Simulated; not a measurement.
Ideal-gas functions of AlH₄NSi, SMILES `[NH]1[AlH][SiH2]1` at 298.15 K and 1 bar, from a frequency run at PBE0-D4/def2-TZVP.

Molar mass 73.11 g/mol, point group Cs (symmetry number 1), electronic degeneracy 1, moments of inertia 27.77, 91.468, 113.485 u Å². Harmonic wavenumbers (cm⁻¹, unscaled): 379, 433, 450, 485, 588, 664, 669, 745, 883, 943, 1004, 1945, 2174, 2175, 3610.

Use S(trans) = R[1.5 ln M + 2.5 ln T − 1.1517]; rotational temperatures θ = 24.2544 K / I; S(rot) = R[ln(√π/σ · √(T³/θAθBθC)) + 1.5]; for each mode x = 1.438777 ν̃/T, S = R[x/(eˣ − 1) − ln(1 − e⁻ˣ)] and H = RT x/(eˣ − 1); 1 cm⁻¹ = 0.0119627 kJ/mol; R = 8.31446 J/(mol·K).

Q: By hand: the entropy, in J/(mol·K).

A: Translation 162.4. Rotation: θ = 0.8734, 0.2652, 0.2137 K, giving 100.8. Vibration, mode by mode: 4.36, 3.55, 3.33, 2.92, 1.97, 1.47, 1.44, 1.08, 0.63, 0.49, 0.39, 0.01, 0.00, 0.00, 0.00, in all 21.6. Electronic 0.0. Sum 284.8 J/(mol·K).

Q: By hand: H − E and G − E in kJ/mol, counted from the electronic energy.

A: Zero-point energy ½ × 17147 × 0.0119627 = 102.6; thermal vibration 4.6; translation, rotation and pV give 4 RT = 9.9. H − E = 117.1 kJ/mol, and G − E = 117.1 − 298.15 × 284.8/1000 = 32.2 kJ/mol.

Vibration gives 8 % of the entropy.

Wall times of runs on this molecule (7 atoms): PBE0-D4/def2-TZVP relaxation, 15 s; PBE0-D4/def2-TZVP vibrational analysis, 59 s. They ran on 2 threads of Arm Neoverse V1. The hosts were shared with other jobs. The program was a development build.
